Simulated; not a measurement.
# triplet SiNH2F at 6 levels

Aim: a comparison of 6 runs (U-r2SCAN/STO-3G, U-r2SCAN0/STO-3G, UB3LYP/STO-3G, USVWN5/STO-3G, UCCSDTQ/STO-3G, UCCSD(T)/STO-3G) of triplet SiNH2F. 

The calculation is run with an electronic-structure code.

69 further runs of the same task are left out: 69 set aside as unsound or not needed.

## (1) Starting point

SiNH2F: 5 atoms, total charge 0, spin state triplet. As SMILES of the parent species, `N[Si]F`. The shape is that of a PBE0-D4/def2-TZVP optimisation. This is one conformer, not always the lowest. That shape belongs to the parent species and isn't relaxed for this state.

Bond lengths: N1–Si2 1.702 Å, Si2–F3 1.622 Å, N1–H4 1.010 Å, N1–H5 1.008 Å. Angles: N1–Si2–F3 98.5°, Si2–N1–H4 125.0°, Si2–N1–H5 122.2°, H4–N1–H5 112.8°.

## (2) The energy at U-r2SCAN/STO-3G (run 1)

Contents of input.yaml:

```yaml
crystal:
  periodic: [false, false, false]
  atoms:
    - {symbol: "N", position_ang: [-0.421300, 0.240100, -0.331100]}
    - {symbol: Si, position_ang: [0.136100, -1.133600, 0.505100]}
    - {symbol: F, position_ang: [1.565400, -0.548800, 1.001500]}
    - {symbol: H, position_ang: [0.085400, 1.109600, -0.420900]}
    - {symbol: H, position_ang: [-1.315700, 0.259100, -0.796000]}
basis:
  gaussian: {orbitals: STO-3G}
magnetization: {spin_polarized: true, initial_magnetization: 2}
hamiltonian: {xc: r2scan}
accuracy: high
```

Started as:

```sh
$ dft run input.yaml --threads 1 --pin off --max-ram 2610MiB --events-out events.jsonl --progress --plain --runs-dir runs
```

Output:

```text
Warning: RAYON_NUM_THREADS=1 ignored (pool sized by the plan → 1); use --threads N
Functional definition: r2SCAN
  name "r2SCAN"
  parameter k0 = 0.174
  parameter k1 = 0.065
  parameter a1 = 4.9479
  exchange = r2scan_x(k0 = k0, k1 = k1, a1 = a1)
  correlation = r2scan_c
383 factors; integrals over basis functions are off by at most 2.9e-8 eV
mean field evaluation 1: about -11959.2658 eV, gradient 1.4e1 eV
mean field evaluation 2: about -11952.6958 eV, gradient 2.9e1 eV
mean field evaluation 4: about -11960.2573 eV, gradient 3.9e0 eV
mean field evaluation 8: about -11960.3379 eV, gradient 3.9e-2 eV
mean field evaluation 16: about -11960.3379 eV, gradient 4.5e-7 eV
mean field -11960.33788788 eV, -439.5343103714 hartree, gradient 1.9e-8 eV, S^2 2.001469; 1 other end points of the search recorded, 0 dependent functions left out
reference -11960.33788864 eV, -439.5343103994 hartree; 17, 15 occupied and 4, 6 virtual orbitals, 383 factors
Total energy: -11960.33788864 eV, -439.5343103994 hartree
```

Wall time 5.1 s (1 thread of Arm Neoverse V1, shared host); peak memory 0.23 GiB.

## (3) The energy at U-r2SCAN0/STO-3G (run 2)

Contents of input.yaml:

```yaml
crystal:
  periodic: [false, false, false]
  atoms:
    - {symbol: N, position_ang: [-0.421300, 0.240100, -0.331100]}
    - {symbol: Si, position_ang: [0.136100, -1.133600, 0.505100]}
    - {symbol: F, position_ang: [1.565400, -0.548800, 1.001500]}
    - {symbol: H, position_ang: [0.085400, 1.109600, -0.420900]}
    - {symbol: H, position_ang: [-1.315700, 0.259100, -0.796000]}
basis:
  gaussian:
    orbitals: STO-3G
magnetization:
  spin_polarized: true
  initial_magnetization: 2
hamiltonian:
  xc: {name: r2SCAN0}
accuracy: high
```

Started as:

```sh
$ dft run input.yaml --threads 1 --pin off --max-ram 2610MiB --events-out events.jsonl --progress --plain --runs-dir runs
```

Output:

```text
Warning: RAYON_NUM_THREADS=1 ignored (pool sized by the plan → 1); use --threads N
Functional definition: r2SCAN0
  name "r2SCAN0"
  parameter a = 0.25
[... 3 set-up lines as earlier in the session ...]
  exchange = (1 - a)*r2scan_x(k0 = k0, k1 = k1, a1 = a1) + a*exact_x
[... 1 set-up line as earlier in the session ...]
383 factors; integrals over basis functions are off by at most 2.9e-8 eV
mean field evaluation 1: about -11959.2077 eV, gradient 1.3e1 eV
mean field evaluation 2: about -11959.2484 eV, gradient 1.3e1 eV
mean field evaluation 4: about -11960.3326 eV, gradient 6.4e-1 eV
mean field evaluation 8: about -11960.3276 eV, gradient 1.1e-2 eV
mean field evaluation 16: about -11960.3276 eV, gradient 1.4e-6 eV
mean field -11960.32757993 eV, -439.5339315612 hartree, gradient 5.8e-8 eV, S^2 2.002408; 2 other end points of the search recorded, 0 dependent functions left out
reference -11960.32758052 eV, -439.5339315827 hartree; 17, 15 occupied and 4, 6 virtual orbitals, 383 factors
Total energy: -11960.32758052 eV, -439.5339315827 hartree
```

It took 5.4 s on 1 thread of Arm Neoverse V1, shared host; peak memory 0.23 GiB.

## (4) The energy at UB3LYP/STO-3G (run 3)

Contents of job.yaml:

```yaml
crystal:
  periodic: [false, false, false]
  atoms:
    - {symbol: N, position_ang: [-0.421300, 0.240100, -0.331100]}
    - {symbol: Si, position_ang: [0.136100, -1.133600, 0.505100]}
    - {symbol: F, position_ang: [1.565400, -0.548800, 1.001500]}
    - {symbol: H, position_ang: [0.085400, 1.109600, -0.420900]}
    - {symbol: H, position_ang: [-1.315700, 0.259100, -0.796000]}
basis:
  gaussian:
    orbitals: STO-3G
magnetization:
  spin_polarized: true
  initial_magnetization: 2
hamiltonian:
  xc: {name: B3LYP}
accuracy: high
```

Started as:

```sh
$ dft run job.yaml --threads 1 --pin off --max-ram 2610MiB --events-out events.jsonl --progress --plain --runs-dir runs
```

Output:

```text
Warning: RAYON_NUM_THREADS=1 ignored (pool sized by the plan → 1); use --threads N
Functional definition: B3LYP
  name "B3LYP"
  parameter a0 = 0.2
  parameter ax = 0.72
  parameter ac = 0.81
  exchange = (1 - a0 - ax)*slater_x + ax*b88_x + a0*exact_x
  correlation = (1 - ac)*vwn_rpa_c + ac*lyp_c
383 factors; integrals over basis functions are off by at most 2.9e-8 eV
mean field evaluation 1: about -11960.7138 eV, gradient 1.4e1 eV
mean field evaluation 2: about -11959.8113 eV, gradient 1.8e1 eV
mean field evaluation 4: about -11961.9579 eV, gradient 8.8e-1 eV
mean field evaluation 8: about -11961.9592 eV, gradient 6.7e-3 eV
mean field evaluation 16: about -11961.9592 eV, gradient 7.4e-7 eV
mean field -11961.95921113 eV, -439.5938929020 hartree, gradient 1.6e-8 eV, S^2 2.001519; 2 other end points of the search recorded, 0 dependent functions left out
reference -11961.95923748 eV, -439.5938938704 hartree; 17, 15 occupied and 4, 6 virtual orbitals, 383 factors
Total energy: -11961.95923748 eV, -439.5938938704 hartree
```

Wall time 2.3 s (1 thread of Arm Neoverse V1, shared host); peak memory 0.13 GiB.

Runs 4 to 5 aren't shown in full; the table further down has their settings and results.

## (5) The energy at UCCSD(T)/STO-3G (run 6)

input.yaml, as its differences from that of step 3:

```diff
@@ -9,9 +9,6 @@
 basis:
-  gaussian:
-    orbitals: STO-3G
-magnetization:
-  spin_polarized: true
-  initial_magnetization: 2
-hamiltonian:
-  xc: {name: r2SCAN0}
+  gaussian: {orbitals: STO-3G}
+magnetization: {spin_polarized: true, initial_magnetization: 2}
+correlation: {method: ccsd_t, frozen_orbitals: {F: 1, H: 0, "N": 1, Si: 5}}
 accuracy: high
+scf: {omitted_lower_state_checks: [cluster_reference, increment]}
```

Started as:

```sh
$ dft run input.yaml --threads 1 --pin off --max-ram 2610MiB --events-out events.jsonl --progress --plain --runs-dir runs
```

Output (excerpt; [...] marks lines left out):

```text
Warning: RAYON_NUM_THREADS=1 ignored (pool sized by the plan → 1); use --threads N
Functional definition: HF
  name "HF"
[...]
383 factors; integrals over basis functions are off by at most 2.9e-8 eV
[...]
mean field -11930.25423457 eV, -438.4287565037 hartree, gradient 3.7e-8 eV, S^2 2.003116; 1 other end points of the search recorded, 0 dependent functions left out
7 core orbitals not correlated: weight in the atoms' cores, before any rotation towards them, 1.000 or more for the frozen orbitals, at most 0.000 for the correlated occupied ones
reference -11930.25423457 eV, -438.4287565037 hartree; 10, 8 occupied and 4, 6 virtual orbitals, 383 factors
second order -2.02350436 eV of doubles, -0.00000000 eV of singles
cycle   1  -2.38803170 eV  change   -3.6e-1 eV  update   7.1e-2
[...]
cycle  25  -2.65080004 eV  change  -7.0e-10 eV  update   1.8e-9
perturbative correction -0.07841526 eV, -0.0028817076 hartree
Total energy: -11932.98344987 eV, -438.5290533159 hartree
Checks for a lower state left out: cluster_reference, increment
```

It took 0.34 s on 1 thread of Arm Neoverse V1, shared host.

## (6) Overview of the runs

```
run             level  frozen core orbitals  energy (Eh)   ⟨S²⟩  wall time
  1   U-r2SCAN/STO-3G                     –  -439.534310  2.001      5.1 s
  2  U-r2SCAN0/STO-3G                     –  -439.533932  2.002      5.4 s
  3     UB3LYP/STO-3G                     –  -439.593894  2.002      2.3 s
  4     USVWN5/STO-3G                     –  -437.302320  2.001      1.3 s
  5    UCCSDTQ/STO-3G                     7  -438.529916  2.003    1.7 min
  6   UCCSD(T)/STO-3G                     7  -438.529053  2.003     0.34 s
```

## (7) What came out

| quantity | value |
| --- | --- |
| run 6: total energy | -438.52905 Eh |
| run 6: correlation energy (7 core orbitals frozen) | -100.3 mEh |
| run 6: (T) correction | -2.88 mEh |
| run 6: ⟨S²⟩ of the reference determinant | 2.003 |
| run 6: T1 diagnostic | 0.018 |

Totals of different functionals can't be ranked against each other. In runs 1, 2, 3, 4, 5, 6 the basis is minimal, so the values are rough. All runs together took 2 min, the longest 1.7 min.
